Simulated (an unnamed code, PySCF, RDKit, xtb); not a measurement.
# CH2NS−: from the formula to a structure, part 2 of 2

Given the formula CH2NS− (charge -1) and nothing else, which arrangement of the atoms is the most stable in the gas at 600 K, and what are its properties?

xtb, the unnamed code and PySCF; isolated molecules.

**13. Frequencies after a tight-binding relaxation (GFN2-xTB)**

Contents of start.xyz:

```xyz
5
c154a
C      0.032257     2.537643    -0.709753
N     -0.591623     3.392266    -1.454546
S      1.397588     2.817024     0.279275
H     -1.363089     2.907363    -1.915880
H     -0.330127     1.493267    -0.682993
```

On the command line:

```
$ xtb start.xyz --gfn 2 --ohess tight --chrg -1
```

Output, cut to the lines that bear on the results:

```text
* xtb version 6.7.1
[...]
          :  # basis functions                  20          :
[...]
          :  # electrons                        18          :
[...]
          :  Hamiltonian                  GFN2-xTB          :
[...]
          :  net charge                         -1          :
          :  unpaired electrons                  0          :
[...]
   *** convergence criteria satisfied after 11 iterations ***
[...]
   *** GEOMETRY OPTIMIZATION CONVERGED AFTER 6 ITERATIONS ***
[...]
   *** convergence criteria satisfied after 3 iterations ***
[...]
         ::                     SUMMARY                     ::
         :::::::::::::::::::::::::::::::::::::::::::::::::::::
         :: total energy              -9.515444184275 Eh    ::
         :: gradient norm              0.000057805013 Eh/a0 ::
         :: HOMO-LUMO gap              2.832468197964 eV    ::
         ::.................................................::
         :: SCC energy                -9.603012712237 Eh    ::
         :: -> isotropic ES            0.140313284385 Eh    ::
         :: -> anisotropic ES          0.000046575722 Eh    ::
         :: -> anisotropic XC          0.008404439315 Eh    ::
         :: -> dispersion             -0.002632602215 Eh    ::
         :: repulsion energy           0.087568527961 Eh    ::
         :: add. restraining           0.000000000000 Eh    ::
         :: total charge              -1.000000000000 e     ::
         :::::::::::::::::::::::::::::::::::::::::::::::::::::
[...]
         9        2.0000           -0.1310162              -3.5651 (HOMO)
        10                         -0.0269251              -0.7327 (LUMO)
[...]
     #   Z          covCN         q      C6AA      α(0)
     1   6          2.806     0.187    24.002     8.026
     2   7          1.827    -0.435    32.361     8.429
     3  16          1.033    -0.710   172.153    22.191
     4   1          0.859     0.058     2.233     2.341
     5   1          0.921    -0.101     5.583     3.695
[...]
          | TOTAL ENERGY               -9.515444184277 Eh   |
          | TOTAL ENTHALPY             -9.481896108429 Eh   |
          | TOTAL FREE ENERGY          -9.511379662748 Eh   |
          | GRADIENT NORM               0.000057949885 Eh/α |
[...]
```

**14. Electronic excitations (TD-B3LYP/def2-SVPD)**

An in-house driver calls PySCF's response routines at TD-B3LYP/def2-SVPD; it has no typed input.

Output:

```text
coarse grid: 5016 points
cycle   1  E = -491.9938468442  dE =  1.917e-01  |g| = 4.835e-01  |ddm| = 2.893e+00
cycle   2  E = -491.9071672620  dE =  8.668e-02  |g| = 7.814e-01  |ddm| = 4.996e+00
cycle   3  E = -492.0683608642  dE = -1.612e-01  |g| = 9.703e-02  |ddm| = 3.225e+00
cycle   4  E = -492.0706032752  dE = -2.242e-03  |g| = 4.442e-02  |ddm| = 2.297e-01
cycle   5  E = -492.0711047350  dE = -5.015e-04  |g| = 1.086e-02  |ddm| = 1.032e-01
cycle   6  E = -492.0711369074  dE = -3.217e-05  |g| = 3.166e-03  |ddm| = 2.542e-02
cycle   7  E = -492.0711397852  dE = -2.878e-06  |g| = 6.010e-04  |ddm| = 6.300e-03
final grid: 44696 points
cycle   8  E = -492.1196030433  dE = -6.185e-06  |g| = 3.460e-03  |ddm| = 3.139e-02
cycle   9  E = -492.1195934972  dE =  9.546e-06  |g| = 6.969e-03  |ddm| = 2.761e-02
cycle  10  E = -492.1196059949  dE = -1.250e-05  |g| = 6.434e-04  |ddm| = 1.936e-02
cycle  11  E = -492.1196061136  dE = -1.187e-07  |g| = 1.397e-04  |ddm| = 9.891e-04
cycle  12  E = -492.1196061173  dE = -3.719e-09  |g| = 6.991e-05  |ddm| = 2.602e-04
cycle  13  E = -492.1196061190  dE = -1.670e-09  |g| = 1.648e-05  |ddm| = 1.139e-04
cycle  14  E = -492.1196061191  dE = -6.423e-11  |g| = 3.803e-06  |ddm| = 4.381e-05
converged SCF energy = -492.1196061191

Static polarisability (au): isotropic 62.034, principal 45.592 56.787 83.724

Singlet excitations
state   eV       nm        f      main configurations
  1   3.9853    311.1   0.00052   H->L+1 0.99
  2   4.2113    294.4   0.02634   H->L 0.97
  3   4.3659    284.0   0.00315   H-1->L 1.00
  4   4.5488    272.6   0.03338   H->L+2 0.98
  5   4.8159    257.4   0.01942   H-1->L+2 1.00
  6   4.9049    252.8   0.20516   H-1->L+1 0.83
  7   5.3367    232.3   0.01185   H->L+3 0.76, H-1->L+5 0.19
  8   5.3684    231.0   0.01399   H-1->L+3 0.96

Triplet excitations (Tamm-Dancoff, eV): 3.5719 3.8120 4.1016
```

The roots found:

| excited state | energy (eV) | strength |
| --- | --- | --- |
| 1 | 3.985 | 0.0005 |
| 2 | 4.211 | 0.0263 |
| 3 | 4.366 | 0.0032 |
| 4 | 4.549 | 0.0334 |
| 5 | 4.816 | 0.0194 |
| 6 | 4.905 | 0.2052 |
| 7 | 5.337 | 0.0118 |
| 8 | 5.368 | 0.0140 |

**15. NMR shieldings (GIAO PBE0/pcSseg-1)**

An in-house driver calls PySCF's response routines at GIAO PBE0/pcSseg-1; it has no typed input.

Output:

```text
coarse grid: 5016 points
cycle   1  E = -491.9083473406  dE =  2.163e-01  |g| = 4.784e-01  |ddm| = 2.117e+00
cycle   2  E = -491.8891636542  dE =  1.918e-02  |g| = 6.153e-01  |ddm| = 1.351e+00
cycle   3  E = -491.9719360400  dE = -8.277e-02  |g| = 1.157e-01  |ddm| = 6.555e-01
cycle   4  E = -491.9752197725  dE = -3.284e-03  |g| = 3.899e-02  |ddm| = 1.478e-01
cycle   5  E = -491.9755146594  dE = -2.949e-04  |g| = 1.240e-02  |ddm| = 4.505e-02
cycle   6  E = -491.9755534723  dE = -3.881e-05  |g| = 3.324e-03  |ddm| = 1.776e-02
cycle   7  E = -491.9755567190  dE = -3.247e-06  |g| = 2.682e-04  |ddm| = 4.717e-03
final grid: 44696 points
cycle   8  E = -491.9935619651  dE = -3.569e-06  |g| = 7.252e-03  |ddm| = 1.439e-02
cycle   9  E = -491.9935316335  dE =  3.033e-05  |g| = 1.287e-02  |ddm| = 2.062e-02
cycle  10  E = -491.9935748272  dE = -4.319e-05  |g| = 1.060e-03  |ddm| = 1.453e-02
cycle  11  E = -491.9935750683  dE = -2.412e-07  |g| = 2.964e-04  |ddm| = 8.481e-04
cycle  12  E = -491.9935750903  dE = -2.199e-08  |g| = 4.786e-05  |ddm| = 3.908e-04
cycle  13  E = -491.9935750910  dE = -6.911e-10  |g| = 1.152e-05  |ddm| = 8.368e-05
converged SCF energy = -491.9935750910

GIAO shielding tensors (ppm)
atom      isotropic    diamagn.    paramagn.     s11        s22        s33       span
  0 C       -9.691     257.403    -267.094   -132.550     -4.963    108.440    240.989
  1 N      -37.905     318.447    -356.352   -298.943     -2.642    187.871    486.814
  2 S      400.451    1057.210    -656.759    113.486    474.630    613.236    499.750
  3 H       24.791      34.962     -10.172     18.499     26.725     29.148     10.649
  4 H       21.490      35.835     -14.345     16.468     21.014     26.987     10.519
```

Isotropic shieldings, averaged over atoms that the bond graph makes equivalent (absolute, not shifts):

| atoms | shielding (ppm) |
| --- | --- |
| C1 | -9.7 |
| N2 | -37.9 |
| S3 | 400.5 |
| H4 | 24.79 |
| H5 | 21.49 |

**16. One electron fewer at the same geometry (PBE0/def2-TZVPD)**

Contents of input.yaml:

```yaml
crystal:
  periodic: [false, false, false]
  atoms:
    - symbol: C
      position_ang: [0.032257, 2.537643, -0.709753]
    - symbol: "N"
      position_ang: [-0.591623, 3.392266, -1.454546]
    - symbol: S
      position_ang: [1.397588, 2.817024, 0.279275]
    - symbol: H
      position_ang: [-1.363089, 2.907363, -1.915880]
    - symbol: H
      position_ang: [-0.330127, 1.493267, -0.682993]
basis:
  gaussian: {orbitals: def2-TZVPD}
hamiltonian: {xc: pbe0}
magnetization: {spin_polarized: true, initial_magnetization: 1}
```

On the command line:

```
$ dft run input.yaml --threads 2 --pin off --max-ram 4350MiB --events-out events.jsonl --progress --plain --runs-dir runs
```

Output:

```text
Warning: RAYON_NUM_THREADS=2 ignored (pool sized by the plan → 2); use --threads N
[... 2 set-up lines as earlier in the session ...]
  parameter a = 0.25
  parameter kappa = 0.804
  parameter beta = 0.06672455060314922
  exchange = (1 - a)*pbe_x(kappa = kappa, mu = beta*pi^2/3) + a*exact_x
  correlation = pbe_c(beta = beta)
770 factors; their error is unknown
mean field evaluation 1: about -13378.8241 eV, gradient 4.4e1 eV
mean field evaluation 2: about -13314.5172 eV, gradient 1.0e2 eV
mean field evaluation 4: about -13386.8978 eV, gradient 1.2e1 eV
mean field evaluation 8: about -13387.5354 eV, gradient 1.6e-1 eV
mean field evaluation 16: about -13387.5645 eV, gradient 3.4e-3 eV
mean field evaluation 32: about -13387.3610 eV, gradient 4.5e0 eV
mean field -13387.56447465 eV, -491.9839200261 hartree, gradient 3.5e-6 eV, S^2 0.756003; 1 other end points of the search recorded, 0 dependent functions left out
reference -13387.56450870 eV, -491.9839212775 hartree; 16, 15 occupied and 122, 123 virtual orbitals, 770 factors
Total energy: -13387.56450870 eV, -491.9839212775 hartree
```

Wall time 6.3 s (2 threads of Arm Neoverse V1, shared host).

Difference from the parent: 2.64 eV.

**17. The triplet at the same geometry (PBE0/def2-TZVPD)**

Edit input.yaml of step 16 so:

```diff
@@ -15,3 +15,4 @@
   gaussian: {orbitals: def2-TZVPD}
-hamiltonian: {xc: pbe0}
-magnetization: {spin_polarized: true, initial_magnetization: 1}
+total_charge: -1
+magnetization: {spin_polarized: true, initial_magnetization: 2}
+hamiltonian: {xc: {name: PBE0}}
```

On the command line:

```
$ dft run input.yaml --threads 2 --pin off --max-ram 4350MiB --events-out events.jsonl --progress --plain --runs-dir runs
```

Output, cut to the lines that bear on the results:

```text
Warning: RAYON_NUM_THREADS=2 ignored (pool sized by the plan → 2); use --threads N
[... 2 set-up lines as earlier in the session ...]
[...]
770 factors; their error is unknown
[...]
mean field -13386.66392420 eV, -491.9508254077 hartree, gradient 5.7e-6 eV, S^2 2.011210; 15 other end points of the search recorded, 0 dependent functions left out
reference -13386.66396036 eV, -491.9508267366 hartree; 17, 15 occupied and 121, 123 virtual orbitals, 770 factors
Total energy: -13386.66396036 eV, -491.9508267366 hartree
```

Wall time 61 s (2 threads of Arm Neoverse V1, shared host).

It lies 3.54 eV above the singlet.

**18. Stability of the closed-shell solution (PBE0/def2-SVP)**

Contents of run.py:

```python
from pyscf import gto, dft

molecule = gto.Mole()
molecule.atom = [
    ('C', (0.032257, 2.537643, -0.709753)),
    ('N', (-0.591623, 3.392266, -1.454546)),
    ('S', (1.397588, 2.817024, 0.279275)),
    ('H', (-1.363089, 2.907363, -1.915880)),
    ('H', (-0.330127, 1.493267, -0.682993)),
]
molecule.max_memory = 3100
molecule.spin = 0
molecule.verbose = 3
molecule.basis = 'def2-svp'
molecule.charge = -1
molecule.build()

mf = dft.RKS(molecule)
mf.xc = 'pbe0'
mf = mf.density_fit(auxbasis='def2-universal-jkfit')
mf.grids.level = 3
mf.max_cycle = 100
mf.kernel()
if not mf.converged:
    mf = mf.newton().run(mf.mo_coeff, mf.mo_occ)

e_final = mf.e_tot
print(f'total energy: {e_final:.8f} hartree')
mo_i, mo_e, stable_i, stable_e = mf.stability(internal=True, external=True, return_status=True)
print('stable: internal', stable_i, 'external', stable_e)
```

On the command line:

```
$ OMP_NUM_THREADS=2 python run.py
```

Output:

```text
converged SCF energy = -491.813696892866
total energy: -491.81369689 hartree
<class 'pyscf.df.df_jk.DFRKS'> wavefunction is stable in the internal stability analysis
<class 'pyscf.df.df_jk.DFRKS'> wavefunction is stable in the real -> complex stability analysis
<class 'pyscf.df.df_jk.DFRKS'> wavefunction is stable in the RHF/RKS -> UHF/UKS stability analysis
stable: internal True external True
```

**19. What came out**

What follows sums up all 2 parts.

```
                                                               quantity                                                                    value
                                                 lowest structure found                                                     N=C[S-], singlet, Cs
                                                          next finalist                              C=N[S-], singlet, 20.3 kcal/mol higher in G
                              share at equilibrium, among the finalists                                                                  100.0 %
                                                                 funnel  26 starts, 19 minima at GFN2-xTB, 8 screening runs, 3 relaxed, 3 ranked
          harmonic wavenumbers, lowest and highest (PBE0-D4/def2-TZVPD)                                                        476 and 3418 cm⁻¹
                                    rotational constants, same geometry                                               2.701, 0.2014, 0.1875 cm⁻¹
                                          HOMO energy (PBE0/def2-TZVPD)                                                                 -0.57 eV
                                          LUMO energy (PBE0/def2-TZVPD)                                                                  4.22 eV
HOMO–LUMO gap (to an unbound level, set by the basis) (PBE0/def2-TZVPD)                                                                  4.79 eV
                                 lowest excitation (TD-B3LYP/def2-SVPD)                                                      3.99 eV (f = 0.001)
                           strongest of the states computed, same level                                                      4.90 eV (f = 0.205)
                    lowest triplet excitation, same level, Tamm-Dancoff                                                                  3.57 eV
                                             vertical detachment energy                                                                  2.64 eV
                                          vertical triplet less singlet                                                                 +3.54 eV
```

What this shows: `N=C[S-]` comes out lowest. The margin of 20.3 kcal/mol over the next finalist is beyond the usual error of the last level; it says nothing of structures that weren't ranked. GFN2-xTB, HF/STO-3G, r2SCAN-D4/def2-SVPD, PBE0-D4/def2-TZVPD, HF/def2-TZVPPD and MP2/def2-TZVPPD already put its bonding pattern lowest among the structures in one piece. A large T1 diagnostic among the finalists warns that one reference determinant may not suffice. It concerns: the finalist N[C-]=S (singlet). In an anion, excitations above the detachment energy lie in the continuum and hang on the basis, so they needn't be bound states. Lowest found is not proven lowest: the search is finite, and each finalist counts with one conformer.
